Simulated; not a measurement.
**Smallest direct gap on the k points sampled of chalcopyrite AgGaSe2 at several levels of theory**

No measured gap is used here.

```tsv
level (code)	value (eV)	cell (Å³/atom)
LDA	0.19	23.46
PBE	0.21	25.73
PBEsol	0.23	24.29
revPBE	0.26	26.54
PBE-D4	[?]	24.54
r²SCAN-D4	[?]	24.54
PBE0	2.18	24.42
r²SCAN0	2.50	24.42
Hartree–Fock	[?]	24.42
```

Some entries are withheld; supply them.


- PBE-D4, value (eV): 0.33
- r²SCAN-D4, value (eV): 0.88
- Hartree–Fock, value (eV): 8.05

Computed values are for a static lattice. Levels without +SOC have no spin–orbit coupling; where heavier elements are present it shifts gaps, mostly down, and can invert bands.  Values are at the level's own relaxed cell; PBE0 at the measured cell; r²SCAN0 at the measured cell; Hartree–Fock at the measured cell. Cutoffs and k meshes differ between the levels. The program's density-functional and Hartree–Fock values are scalar-relativistic unless marked +SOC, with PAW data made under PBE.
